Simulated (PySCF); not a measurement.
# One shape, several levels: [PH4]+ (phosphonium)

We compute a comparison of 4 runs (B3LYP/STO-6G, CCSDT(Q)/STO-6G, CCSDT/STO-6G, CCSDTQ/STO-6G) of [PH4]+ (phosphonium). Input form: a Python script.

The results are computed with PySCF 2.14.0.

15 further runs of the same task are left out: 2 that didn't finish, 13 set aside as unsound or not needed.

### 1 Starting point

[PH4]+: 5 atoms, total charge +1, spin state singlet. SMILES: `[PH4+]`. The P1–H4 distance was set to 3.850 Å, away from the relaxed value. At this shape a bond of the SMILES string is far longer than usual.

Bond lengths: P1–H2 1.375 Å, P1–H3 1.375 Å, P1–H5 1.375 Å. Angles: H2–P1–H3 109.5°, H2–P1–H5 109.5°, H3–P1–H5 109.5°.

### 2 The energy at B3LYP/STO-6G (run 1)

input.py reads:

```python
from pyscf import gto, dft

mol = gto.Mole()
mol.atom = '''
P      0.890601     0.454946     4.569588
H      3.455867     0.339049     4.967187
H     -0.275926    -1.465110     5.875313
H     -0.494844    -0.252751    -2.538545
H     -0.013122     2.743669     5.404432
'''
mol.max_memory = 1860
mol.charge = 1
mol.unit = 'bohr'
mol.basis = 'sto-6g'
mol.verbose = 3
mol.spin = 0
mol.build()

mf = dft.RKS(mol, xc='b3lyp')
mf.conv_tol = 1e-10
mf.grids.level = 5
mf.kernel()
if not mf.converged:
    mf = mf.newton().run(mf.mo_coeff, mf.mo_occ)

energy = mf.e_tot
print('E = %.10f Eh' % energy)
```

Started as:

```console
$ OMP_NUM_THREADS=1 python input.py
```

Standard output:

```text
SCF not converged.
SCF energy = -342.051985266459
converged SCF energy = -342.051986677691
E = -342.0519866777 Eh
```

Run time: 8.7 s. Hardware: 1 thread of Arm Neoverse V1, shared host; peak memory 0.23 GiB.

### 3 The energy at CCSDT(Q)/STO-6G (run 2)

input.py reads:

```python
from pyscf import gto, cc

mol = gto.M(
    atom=[
    ('P', (0.471286, 0.240747, 2.418122)),
    ('H', (1.828766, 0.179417, 2.628522)),
    ('H', (-0.146014, -0.775303, 3.109082)),
    ('H', (-0.261860, -0.133750, -1.343340)),
    ('H', (-0.006944, 1.451887, 2.859902)),
],
    spin=0,
    max_memory=1860,
    basis='sto-6g',
    verbose=3,
    charge=1,
)

mf = mol.RHF()
mf.conv_tol = 1e-10
mf.kernel()
if not mf.converged:
    mf = mf.newton().run(mf.mo_coeff, mf.mo_occ)

mycc = cc.CCSDT(mf, frozen=5)
mycc.kernel()
e_bracket, e_q = mycc.ccsdt_q()
e_tot = mycc.e_tot + e_q
print('Final energy', e_tot)
```

Started as:

```console
$ OMP_NUM_THREADS=1 python input.py
```

Standard output:

```text
converged SCF energy = -341.317947583142
_make_eris_incore_RCCSDT

WARN: A large `blksize` is being used, which may cause large memory consumption
      for storing contraction intermediates. If memory is sufficient, consider using
      `pyscf.cc.rccsdt_highm.RCCSDT` instead.

WARN: A large `blksize_oovv` is being used, which may cause large memory consumption
      for storing contraction intermediates. If memory is sufficient, consider using
      `pyscf.cc.rccsdt_highm.RCCSDT` instead.

WARN: A large `blksize_oooo` is being used, which may cause large memory consumption
      for storing contraction intermediates. If memory is sufficient, consider using
      `pyscf.cc.rccsdt_highm.RCCSDT` instead.

RCCSDT converged
E(RCCSDT) = -341.5549025961274   E_corr = -0.2369550129853826
E_corr(same-spin) = -0.00063629307095352
E_corr(oppo-spin) = -0.236318719914429
_make_eris_incore_RCCSDT
Final energy -341.555025621041
```

Wall time 0.88 s (1 thread of Arm Neoverse V1, shared host); peak memory 0.14 GiB.

### 4 A single-point energy at CCSDT/STO-6G (run 3)

geometry.xyz reads:

```xyz
5
H4P
P      0.471286     0.240747     2.418122
H      1.828766     0.179417     2.628522
H     -0.146014    -0.775303     3.109082
H     -0.261860    -0.133750    -1.343340
H     -0.006944     1.451887     2.859902
```

calc.py reads:

```python
from pyscf import gto, cc

molecule = gto.M(
    atom='geometry.xyz',
    verbose=4,
    max_memory=1860,
    charge=1,
    spin=0,
    basis='sto-6g',
)

myscf = molecule.RHF()
myscf.conv_tol = 1e-10
myscf.kernel()
if not myscf.converged:
    myscf = myscf.newton().run(myscf.mo_coeff, myscf.mo_occ)

mycc = cc.CCSDT(myscf, frozen=5)
mycc.kernel()
energy = mycc.e_tot
print('E(%s) = %.9f' % ('CCSDT', energy))
```

Started as:

```console
$ OMP_NUM_THREADS=1 python calc.py
```

Standard output:

```text
PySCF version 2.14.0

[... 78 lines left out ...]
WARN: A large `blksize` is being used, which may cause large memory consumption
[... 7 lines left out ...]
WARN: A large `blksize_oooo` is being used, which may cause large memory consumption
[... 32 lines left out ...]
RCCSDT converged
[... 3 lines left out ...]
E(CCSDT) = -341.554902596
```

Wall time 0.82 s (1 thread of Arm Neoverse V1, shared host); peak memory 0.14 GiB.

### 5 The energy at CCSDTQ/STO-6G (run 4)

input.py reads:

```python
from pyscf import gto, scf, cc

mol = gto.M(
    atom='''
P    0.471286   0.240747   2.418122
H    1.828766   0.179417   2.628522
H   -0.146014  -0.775303   3.109082
H   -0.261860  -0.133750  -1.343340
H   -0.006944   1.451887   2.859902
''',
    verbose=3,
    max_memory=1860,
    spin=0,
    charge=1,
    basis='sto-6g',
)

calc0 = scf.RHF(mol)
calc0.conv_tol = 1e-10
calc0.kernel()
if not calc0.converged:
    calc0 = calc0.newton().run(calc0.mo_coeff, calc0.mo_occ)

mycc = cc.CCSDTQ(calc0, frozen=5)
mycc.kernel()
e_final = mycc.e_tot
print('E = %.10f Eh' % e_final)
```

Started as:

```console
$ OMP_NUM_THREADS=1 python input.py
```

Standard output:

```text
converged SCF energy = -341.317947583142
_make_eris_incore_RCCSDTQ

WARN: A large `blksize` is being used, which may cause large memory consumption
      for storing contraction intermediates. If memory is sufficient, consider using
      `pyscf.cc.rccsdtq_highm.RCCSDTQ` instead.

RCCSDTQ converged
E(RCCSDTQ) = -341.554786651703   E_corr = -0.236839068560992
E_corr(same-spin) = -0.000645359424029304
E_corr(oppo-spin) = -0.236193709136963
E = -341.5547866517 Eh
```

Wall time 2 s (1 thread of Arm Neoverse V1, shared host); peak memory 0.13 GiB.

### 6 The series

```
run            level  integration grid  frozen core orbitals  energy (Eh)  HOMO energy (eV)  LUMO energy (eV)  HOMO–LUMO gap (eV)  wall time
  1     B3LYP/STO-6G                 5                     –  -342.051987            -11.62            -10.51                1.10      8.7 s
  2  CCSDT(Q)/STO-6G                 –                     5  -341.555026            -12.45             -7.99                4.46     0.88 s
  3     CCSDT/STO-6G                 –                     5  -341.554903            -12.45             -7.99                4.46     0.82 s
  4    CCSDTQ/STO-6G                 –                     5  -341.554787            -12.45             -7.99                4.46        2 s
```

### 7 What came out

```
                                          quantity          value
                               run 4: total energy  -341.55479 Eh
        run 4: HOMO energy (Hartree–Fock orbitals)      -12.45 eV
        run 4: LUMO energy (Hartree–Fock orbitals)       -7.99 eV
      run 4: HOMO–LUMO gap (Hartree–Fock orbitals)        4.46 eV
run 4: correlation energy (5 core orbitals frozen)     -236.8 mEh
                              run 4: T1 diagnostic          0.186
```

What this shows: In runs 1, 2, 3, 4 the basis is minimal, so the values are rough. All runs together took 12 s, the longest 8.7 s.
